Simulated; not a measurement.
What does this script print? It uses the DFT code, driven from Python.

`basis_f2.py`:
```python
'''Basis-set convergence for F2.'''

import dft as az
from ase import Atoms

atoms = Atoms(['F', 'F'], positions=[
    (-0.59605, 0.21681, -0.30107),
    (0.59605, -0.21681, 0.30107),
])
geometry = az.Crystal.molecule_from_ase(atoms)

calc = (
    geometry.calculation()
    .functional('hf')
    .spin('collinear', total=4)
)

energies = {}
for basis in ['cc-pVDZ', 'cc-pVTZ', 'cc-pVQZ']:
    r = calc.basis(gaussian=basis).run(threads=1).report
    size = r['n_frozen'] + r['n_occupied'][0] + r['n_virtual'][0]
    energies[basis] = (r['reference_energy_ev'] / 27.211386246, r['free_energy_ev'] / 27.211386246)
    print(f'{basis:14s} {size:4d} orbitals  reference {energies[basis][0]:14.6f} Ha  total {energies[basis][1]:14.6f} Ha')

last = energies['cc-pVQZ'][1]
for basis, (_, total) in energies.items():
    print(f'{basis:14s} lies {27.211386 * (total - last):9.4f} eV above cc-pVQZ')
```

```console
$ python basis_f2.py
cc-pVDZ          28 orbitals  reference    -197.320929 Ha  total    -197.320929 Ha
cc-pVTZ          60 orbitals  reference    -197.749850 Ha  total    -197.749850 Ha
cc-pVQZ         110 orbitals  reference    -197.970340 Ha  total    -197.970340 Ha
cc-pVDZ        lies   17.6714 eV above cc-pVQZ
cc-pVTZ        lies    5.9998 eV above cc-pVQZ
cc-pVQZ        lies    0.0000 eV above cc-pVQZ
```

The input holds a mistake (the spin state is higher than the ground state's), so what it prints is no property of F2. The geometry is a force-field or estimated start, not a minimum of this method, and the last set is no limit. Timing: 11 s on 1 thread of Intel(R) Xeon(R) Processor @ 2.30GHz (shared host), peak memory 0.27 GiB.
